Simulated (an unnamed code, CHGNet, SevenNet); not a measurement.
## CdIn2Te4 (I-4, No. 82): properties by level of theory

```json
[
 {"level (code)": "CHGNet 0.3.0", "lattice parameter a (Å)": "6.553", "lattice parameter c (Å)": "12.780"},
 {"level (code)": "CHGNet-r²SCAN", "lattice parameter a (Å)": "6.478", "lattice parameter c (Å)": "[?]"},
 {"level (code)": "SevenNet-0", "lattice parameter a (Å)": "[?]", "lattice parameter c (Å)": "12.675"},
 {"level (code)": "SevenNet-l3i5", "lattice parameter a (Å)": "[?]", "lattice parameter c (Å)": "[?]"},
 {"level (code)": "PBEsol (unnamed code)", "lattice parameter a (Å)": "6.241", "lattice parameter c (Å)": "12.401"}
]
```

### Question
What belongs in the gaps?

### Answer

- CHGNet-r²SCAN, lattice parameter c (Å): 12.455
- SevenNet-0, lattice parameter a (Å): 6.412
- SevenNet-l3i5, lattice parameter a (Å): 6.428
- SevenNet-l3i5, lattice parameter c (Å): 12.694

The unnamed code's density-functional and Hartree–Fock values are scalar-relativistic unless marked +SOC, with PAW data made under PBE.

The unnamed code is an electronic-structure program.
